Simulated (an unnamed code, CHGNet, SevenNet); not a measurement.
**Al2CdS4 (I-4, No. 82): properties by level of theory**

```tsv
level (code)	lattice constant a (Å)	lattice parameter c (Å)
CHGNet 0.3.0	5.620	[?]
SevenNet-l3i5	5.626	[?]
PBE (unnamed code)	[?]	10.272
```

**Question.** Some entries are withheld; supply them.

**Answer.** 
- CHGNet 0.3.0, lattice parameter c (Å): 10.384
- SevenNet-l3i5, lattice parameter c (Å): 10.303
- PBE (unnamed code), lattice constant a (Å): 5.635

The unnamed code's density-functional and Hartree–Fock values are scalar-relativistic unless marked +SOC, with PAW data made under PBE.

The computed numbers hold no vibrational or temperature effects.
